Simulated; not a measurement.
# Nudged elastic band run: CH6BF

Input file:

```yaml
crystal:
  periodic: [false, false, false]
  atoms:
    - { symbol: B, position_ang: [0.183266, -0.39464, -0.322417] }
    - { symbol: F, position_ang: [0.040923, 0.472387, 0.696272] }
    - { symbol: C, position_ang: [1.564442, -0.568524, -1.022212] }
    - { symbol: H, position_ang: [1.827177, -1.638189, -1.108009] }
    - { symbol: H, position_ang: [1.480775, -0.206895, -2.065798] }
    - { symbol: H, position_ang: [2.387371, -0.026355, -0.531378] }
    - { symbol: H, position_ang: [-0.816771, -0.993624, -0.646145] }
    - { symbol: H, position_ang: [-0.604409, 3.276589, 2.218064] }
    - { symbol: H, position_ang: [-0.468773, 2.604649, 1.885023] }
basis:
  gaussian: { orbitals: cc-pVDZ }
hamiltonian:
  xc: b3lyp
neb:
  order_check: false
  images: 5
  f_tol: 0.05
  max_iterations: 60
  final_atoms:
    - { symbol: B, position_ang: [0.00863722, 0.4571341, -0.32433995] }
    - { symbol: F, position_ang: [0.17351529, 0.3226932, 1.85613995] }
    - { symbol: C, position_ang: [1.37805613, -0.13402716, -0.79283574] }
    - { symbol: H, position_ang: [1.49382881, -1.21194616, -0.59446076] }
    - { symbol: H, position_ang: [1.38213781, -0.02427812, -1.89885633] }
    - { symbol: H, position_ang: [2.26632551, 0.40451557, -0.42573695] }
    - { symbol: H, position_ang: [-1.00806056, -0.18649312, -0.40422394] }
    - { symbol: H, position_ang: [-0.1049214, 1.65731962, -0.15448826] }
    - { symbol: H, position_ang: [0.0044822, 1.24048008, 1.84220199] }
  initial_path:
    images:
      - { positions_ang: [[0.183266, -0.39464, -0.322417], [0.040923, 0.472387, 0.696272], [1.564442, -0.568524, -1.022212], [1.827177, -1.638189, -1.108009], [1.480775, -0.206895, -2.065798], [2.387371, -0.026355, -0.531378], [-0.816771, -0.993624, -0.646145], [-0.604409, 3.276589, 2.218064], [-0.468773, 2.604649, 1.885023]] }
      - { positions_ang: [[0.12240279, -0.25390424, -0.19494838], [0.03507773, 0.43095163, 1.03044325], [1.50138266, -0.42340487, -0.92909353], [1.78470651, -1.49021933, -0.97642706], [1.39612385, -0.07842851, -1.97645386], [2.30966527, 0.15059913, -0.44601846], [-0.89045279, -0.68950834, -0.6009836], [-0.37708117, 2.68556273, 1.56171115], [-0.28782385, 2.19374979, 1.63517048]] }
      - { positions_ang: [[0.06153957, -0.11316847, -0.06747976], [0.02923245, 0.38951627, 1.3646145], [1.43832333, -0.27828574, -0.83597505], [1.74223602, -1.34224966, -0.84484511], [1.31147269, 0.05003798, -1.88710971], [2.23195954, 0.32755327, -0.36065891], [-0.96413457, -0.38539268, -0.5558222], [-0.14975333, 2.09453646, 0.9053583], [-0.1068747, 1.78285058, 1.38531796]] }
      - { positions_ang: [[0.00067636, 0.02756729, 0.05998886], [0.02338718, 0.3480809, 1.69878575], [1.37526399, -0.13316661, -0.74285658], [1.69976553, -1.19428, -0.71326317], [1.22682154, 0.17850448, -1.79776557], [2.15425381, 0.5045074, -0.27529937], [-1.03781636, -0.08127702, -0.5106608], [0.0775745, 1.50351019, 0.24900545], [0.07407446, 1.37195138, 1.13546544]] }
      - { positions_ang: [[0.00332998, 0.17075623, -0.06812074], [0.07342988, 0.33961833, 1.75123715], [1.37619471, -0.13345346, -0.7595163], [1.63111996, -1.20016872, -0.67366237], [1.27859363, 0.11091028, -1.83146249], [2.19161104, 0.47117679, -0.32544523], [-1.02789776, -0.11634905, -0.47518185], [0.01674253, 1.55478, 0.11450754], [0.05087704, 1.32812761, 1.37104429]] }
      - { positions_ang: [[0.0059836, 0.31394516, -0.19623035], [0.12347258, 0.33115576, 1.80368855], [1.37712542, -0.13374031, -0.77617602], [1.56247439, -1.20605744, -0.63406156], [1.33036572, 0.04331608, -1.86515941], [2.22896827, 0.43784618, -0.37559109], [-1.01797916, -0.15142109, -0.4397029], [-0.04408944, 1.60604981, -0.01999036], [0.02767962, 1.28430385, 1.60662314]] }
      - { positions_ang: [[0.00863722, 0.4571341, -0.32433995], [0.17351529, 0.3226932, 1.85613995], [1.37805613, -0.13402716, -0.79283574], [1.49382881, -1.21194616, -0.59446076], [1.38213781, -0.02427812, -1.89885633], [2.26632551, 0.40451557, -0.42573695], [-1.00806056, -0.18649312, -0.40422394], [-0.1049214, 1.65731962, -0.15448826], [0.0044822, 1.24048008, 1.84220199]] }
```

Command:

```bash
$ dft run input.yaml --threads 1 --pin off --max-ram 2048MiB --backend cpu --events-out ev --progress --plain --runs-dir out
```

Output, in part (warnings, iteration lines):

```
NEB end point (image 0): max|allowed force component| = 1.295e-2 eV/Å (the criterion of neb.relax_end_points is 1.000e-2)
NEB end point (image 6): max|allowed force component| = 2.151e-2 eV/Å (the criterion of neb.relax_end_points is 1.000e-2)
NEB iter   1: max|band force component| = 2.286e1 eV/Å  barrier→ = 3.1043 eV  barrier← = 1.7410 eV  Δτ_max = 0.1971 Å  (160 SCF iters)
NEB iter   2: max|band force component| = 3.236e0 eV/Å  barrier→ = 2.5160 eV  barrier← = 1.1527 eV  Δτ_max = 0.1949 Å  (135 SCF iters)
NEB iter   3: max|band force component| = 3.172e0 eV/Å  barrier→ = 2.1646 eV  barrier← = 0.8013 eV  Δτ_max = 0.2000 Å  (134 SCF iters)
NEB iter   4: max|band force component| = 5.071e0 eV/Å  barrier→ = 2.4721 eV  barrier← = 1.1088 eV  Δτ_max = 0.1000 Å  (128 SCF iters)
NEB iter   5: max|band force component| = 4.756e0 eV/Å  barrier→ = 2.3673 eV  barrier← = 1.0040 eV  Δτ_max = 0.1000 Å  (125 SCF iters)
NEB iter   6: max|band force component| = 2.972e0 eV/Å  barrier→ = 1.7529 eV  barrier← = 0.3896 eV  Δτ_max = 0.0999 Å  (121 SCF iters)
NEB iter   7: max|band force component| = 2.238e0 eV/Å  barrier→ = 1.5451 eV  barrier← = 0.1818 eV  Δτ_max = 0.0997 Å  (117 SCF iters)
NEB iter   8: max|band force component| = 2.535e0 eV/Å  barrier→ = 1.4947 eV  barrier← = 0.1313 eV  Δτ_max = 0.0502 Å  (116 SCF iters)
NEB iter   9: max|band force component| = 9.796e-1 eV/Å  barrier→ = 1.4692 eV  barrier← = 0.1059 eV  Δτ_max = 0.1032 Å  (115 SCF iters)
NEB iter  10: max|band force component| = 2.169e-1 eV/Å  barrier→ = 1.4199 eV  barrier← = 0.0566 eV  CI = image 5  Δτ_max = 0.1983 Å  (118 SCF iters)
NEB iter  11: max|band force component| = 8.736e-1 eV/Å  barrier→ = 1.4669 eV  barrier← = 0.1036 eV  CI = image 5  Δτ_max = 0.0999 Å  (124 SCF iters)
NEB iter  12: max|band force component| = 9.113e-1 eV/Å  barrier→ = 1.4753 eV  barrier← = 0.1119 eV  CI = image 5  Δτ_max = 0.1001 Å  (119 SCF iters)
NEB iter  13: max|band force component| = 9.241e-1 eV/Å  barrier→ = 1.4771 eV  barrier← = 0.1138 eV  CI = image 5  Δτ_max = 0.1987 Å  (118 SCF iters)
NEB iter  14: max|band force component| = 9.044e-1 eV/Å  barrier→ = 1.4738 eV  barrier← = 0.1105 eV  CI = image 5  Δτ_max = 0.1987 Å  (117 SCF iters)
NEB iter  15: max|band force component| = 7.625e-1 eV/Å  barrier→ = 1.4771 eV  barrier← = 0.1137 eV  CI = image 5  Δτ_max = 0.1994 Å  (121 SCF iters)
NEB iter  16: max|band force component| = 1.090e0 eV/Å  barrier→ = 1.5057 eV  barrier← = 0.1424 eV  CI = image 5  Δτ_max = 0.1972 Å  (122 SCF iters)
NEB iter  17: max|band force component| = 1.308e0 eV/Å  barrier→ = 1.5429 eV  barrier← = 0.1796 eV  CI = image 5  Δτ_max = 0.2000 Å  (123 SCF iters)
NEB iter  18: max|band force component| = 1.406e0 eV/Å  barrier→ = 1.6109 eV  barrier← = 0.2476 eV  CI = image 5  Δτ_max = 0.0983 Å  (129 SCF iters)
NEB iter  19: max|band force component| = 1.388e0 eV/Å  barrier→ = 1.6361 eV  barrier← = 0.2728 eV  CI = image 5  Δτ_max = 0.1990 Å  (119 SCF iters)
NEB iter  20: max|band force component| = 1.376e0 eV/Å  barrier→ = 1.6648 eV  barrier← = 0.3015 eV  CI = image 5  Δτ_max = 0.2000 Å  (124 SCF iters)
NEB iter  21: max|band force component| = 2.354e0 eV/Å  barrier→ = 2.1531 eV  barrier← = 0.7898 eV  CI = image 5  Δτ_max = 0.2000 Å  (123 SCF iters)
NEB iter  22: max|band force component| = 2.644e0 eV/Å  barrier→ = 2.2395 eV  barrier← = 0.8762 eV  CI = image 5  Δτ_max = 0.1973 Å  (120 SCF iters)
NEB iter  23: max|band force component| = 3.622e0 eV/Å  barrier→ = 2.8162 eV  barrier← = 1.4529 eV  CI = image 5  Δτ_max = 0.1982 Å  (118 SCF iters)
NEB iter  24: max|band force component| = 4.496e0 eV/Å  barrier→ = 3.5051 eV  barrier← = 2.1418 eV  CI = image 5  Δτ_max = 0.2000 Å  (126 SCF iters)
NEB iter  25: max|band force component| = 4.824e0 eV/Å  barrier→ = 3.8591 eV  barrier← = 2.4958 eV  CI = image 5  Δτ_max = 0.2000 Å  (126 SCF iters)
NEB iter  26: max|band force component| = 4.697e0 eV/Å  barrier→ = 3.8529 eV  barrier← = 2.4896 eV  CI = image 5  Δτ_max = 0.1988 Å  (138 SCF iters)
NEB iter  27: max|band force component| = 4.258e0 eV/Å  barrier→ = 3.7193 eV  barrier← = 2.3560 eV  CI = image 5  Δτ_max = 0.2000 Å  (139 SCF iters)
NEB iter  28: max|band force component| = 3.926e0 eV/Å  barrier→ = 3.6273 eV  barrier← = 2.2639 eV  CI = image 5  Δτ_max = 0.2000 Å  (128 SCF iters)
NEB iter  29: max|band force component| = 3.415e0 eV/Å  barrier→ = 3.3279 eV  barrier← = 1.9645 eV  CI = image 5  Δτ_max = 0.2000 Å  (124 SCF iters)
NEB iter  30: max|band force component| = 7.634e0 eV/Å  barrier→ = 3.3069 eV  barrier← = 1.9436 eV  CI = image 4  Δτ_max = 0.1001 Å  (123 SCF iters)
NEB iter  31: max|band force component| = 5.001e0 eV/Å  barrier→ = 2.7931 eV  barrier← = 1.4298 eV  CI = image 5  Δτ_max = 0.1973 Å  (120 SCF iters)
NEB iter  32: max|band force component| = 4.586e0 eV/Å  barrier→ = 2.4104 eV  barrier← = 1.0471 eV  CI = image 5  Δτ_max = 0.1980 Å  (120 SCF iters)
NEB iter  33: max|band force component| = 2.133e0 eV/Å  barrier→ = 2.2344 eV  barrier← = 0.8711 eV  CI = image 5  Δτ_max = 0.1983 Å  (123 SCF iters)
NEB iter  34: max|band force component| = 1.959e0 eV/Å  barrier→ = 2.2093 eV  barrier← = 0.8460 eV  CI = image 5  Δτ_max = 0.1988 Å  (122 SCF iters)
NEB iter  35: max|band force component| = 9.457e0 eV/Å  barrier→ = 2.6501 eV  barrier← = 1.2868 eV  CI = image 4  Δτ_max = 0.0989 Å  (120 SCF iters)
NEB iter  36: max|band force component| = 6.360e0 eV/Å  barrier→ = 2.3230 eV  barrier← = 0.9596 eV  CI = image 4  Δτ_max = 0.1991 Å  (118 SCF iters)
NEB iter  37: max|band force component| = 4.584e0 eV/Å  barrier→ = 2.3915 eV  barrier← = 1.0282 eV  CI = image 5  Δτ_max = 0.1958 Å  (120 SCF iters)
NEB iter  38: max|band force component| = 1.785e0 eV/Å  barrier→ = 1.9238 eV  barrier← = 0.5605 eV  CI = image 5  Δτ_max = 0.2000 Å  (125 SCF iters)
NEB iter  39: max|band force component| = 1.899e0 eV/Å  barrier→ = 1.8024 eV  barrier← = 0.4391 eV  CI = image 5  Δτ_max = 0.0986 Å  (120 SCF iters)
NEB iter  40: max|band force component| = 5.866e-1 eV/Å  barrier→ = 1.7896 eV  barrier← = 0.4263 eV  CI = image 5  Δτ_max = 0.1949 Å  (119 SCF iters)
NEB iter  41: max|band force component| = 5.614e0 eV/Å  barrier→ = 2.2577 eV  barrier← = 0.8944 eV  CI = image 4  Δτ_max = 0.0964 Å  (123 SCF iters)
NEB iter  42: max|band force component| = 3.356e0 eV/Å  barrier→ = 1.8614 eV  barrier← = 0.4980 eV  CI = image 5  Δτ_max = 0.1984 Å  (110 SCF iters)
NEB iter  43: max|band force component| = 6.214e-1 eV/Å  barrier→ = 1.7567 eV  barrier← = 0.3933 eV  CI = image 5  Δτ_max = 0.1997 Å  (123 SCF iters)
NEB iter  44: max|band force component| = 6.147e-1 eV/Å  barrier→ = 1.7698 eV  barrier← = 0.4065 eV  CI = image 5  Δτ_max = 0.1953 Å  (122 SCF iters)
NEB iter  45: max|band force component| = 6.144e-1 eV/Å  barrier→ = 1.7238 eV  barrier← = 0.3605 eV  CI = image 5  Δτ_max = 0.1969 Å  (114 SCF iters)
NEB iter  46: max|band force component| = 5.976e-1 eV/Å  barrier→ = 1.6862 eV  barrier← = 0.3229 eV  CI = image 5  Δτ_max = 0.1986 Å  (113 SCF iters)
NEB iter  47: max|band force component| = 5.711e-1 eV/Å  barrier→ = 1.6531 eV  barrier← = 0.2898 eV  CI = image 5  Δτ_max = 0.1840 Å  (111 SCF iters)
NEB iter  48: max|band force component| = 5.508e-1 eV/Å  barrier→ = 1.6060 eV  barrier← = 0.2427 eV  CI = image 5  Δτ_max = 0.1978 Å  (108 SCF iters)
NEB iter  49: max|band force component| = 5.357e-1 eV/Å  barrier→ = 1.5471 eV  barrier← = 0.1838 eV  CI = image 5  Δτ_max = 0.1965 Å  (110 SCF iters)
NEB iter  50: max|band force component| = 5.430e-1 eV/Å  barrier→ = 1.5139 eV  barrier← = 0.1506 eV  CI = image 5  Δτ_max = 0.1899 Å  (120 SCF iters)
NEB iter  51: max|band force component| = 3.177e-1 eV/Å  barrier→ = 1.4975 eV  barrier← = 0.1342 eV  CI = image 5  Δτ_max = 0.0996 Å  (114 SCF iters)
NEB iter  52: max|band force component| = 3.236e-1 eV/Å  barrier→ = 1.4846 eV  barrier← = 0.1213 eV  CI = image 5  Δτ_max = 0.0846 Å  (117 SCF iters)
NEB iter  53: max|band force component| = 3.784e-1 eV/Å  barrier→ = 1.4806 eV  barrier← = 0.1173 eV  CI = image 5  Δτ_max = 0.0431 Å  (112 SCF iters)
NEB iter  54: max|band force component| = 3.593e-1 eV/Å  barrier→ = 1.4821 eV  barrier← = 0.1187 eV  CI = image 5  Δτ_max = 0.0425 Å  (103 SCF iters)
NEB iter  55: max|band force component| = 4.191e-1 eV/Å  barrier→ = 1.4827 eV  barrier← = 0.1194 eV  CI = image 5  Δτ_max = 0.0430 Å  (110 SCF iters)
NEB iter  56: max|band force component| = 3.866e-1 eV/Å  barrier→ = 1.4814 eV  barrier← = 0.1181 eV  CI = image 5  Δτ_max = 0.0423 Å  (106 SCF iters)
NEB iter  57: max|band force component| = 3.736e-1 eV/Å  barrier→ = 1.4813 eV  barrier← = 0.1180 eV  CI = image 5  Δτ_max = 0.0426 Å  (113 SCF iters)
NEB iter  58: max|band force component| = 3.130e-1 eV/Å  barrier→ = 1.4800 eV  barrier← = 0.1166 eV  CI = image 5  Δτ_max = 0.0422 Å  (114 SCF iters)
NEB iter  59: max|band force component| = 3.495e-1 eV/Å  barrier→ = 1.4780 eV  barrier← = 0.1147 eV  CI = image 5  Δτ_max = 0.0814 Å  (113 SCF iters)
NEB iter  60: max|band force component| = 3.099e-1 eV/Å  barrier→ = 1.4836 eV  barrier← = 0.1203 eV  CI = image 5  Δτ_max = 0.0845 Å  (112 SCF iters)
Error: NEB band did not converge after 60 iterations: max|band force component| = 3.10e-1 eV/Å (threshold 5.0e-2); raise `neb.max_iterations` in a new run, which can start from the last band evaluated (`neb.initial_path`, with `crystal.atoms` and `neb.final_atoms` set to its first and last images), …
```

It did not converge within its limit. The band didn't meet its force threshold, so its energies are provisional: the largest band force was still 0.31 eV/Å, and over the last iterations the top stayed at 1.48 eV. Neighbouring images lie up to 4.0 Å apart, so the band is torn or far too coarse. The orbitals stay closed-shell, which can raise the energy where a bond breaks towards radicals; this wasn't checked here.

Final band (atoms are numbered from 1 in the order of the input):

```json
{"image": "0", "path coordinate (Å)": "0.00", "energy (eV)": "0.00", "B1–F2 (Å)": "1.35", "H8–H9 (Å)": "0.76", "B1–H8 (Å)": "4.53"}
{"image": "1", "path coordinate (Å)": "1.71", "energy (eV)": "0.01", "B1–F2 (Å)": "1.35", "H8–H9 (Å)": "0.76", "B1–H8 (Å)": "3.95"}
{"image": "2", "path coordinate (Å)": "3.42", "energy (eV)": "0.04", "B1–F2 (Å)": "1.34", "H8–H9 (Å)": "0.76", "B1–H8 (Å)": "3.17"}
{"image": "3", "path coordinate (Å)": "5.13", "energy (eV)": "0.33", "B1–F2 (Å)": "1.37", "H8–H9 (Å)": "0.77", "B1–H8 (Å)": "2.11"}
{"image": "4", "path coordinate (Å)": "6.84", "energy (eV)": "1.44", "B1–F2 (Å)": "2.69", "H8–H9 (Å)": "1.72", "B1–H8 (Å)": "1.22"}
{"image": "5", "path coordinate (Å)": "8.55", "energy (eV)": "1.48", "B1–F2 (Å)": "3.25", "H8–H9 (Å)": "1.69", "B1–H8 (Å)": "1.22"}
{"image": "6", "path coordinate (Å)": "12.54", "energy (eV)": "1.36", "B1–F2 (Å)": "2.19", "H8–H9 (Å)": "2.04", "B1–H8 (Å)": "1.22"}
```

Time of the run: 4.8 min on 1 thread of Intel(R) Xeon(R) 6975P-C (Granite Rapids), on a shared host, peak memory 0.15 GiB.
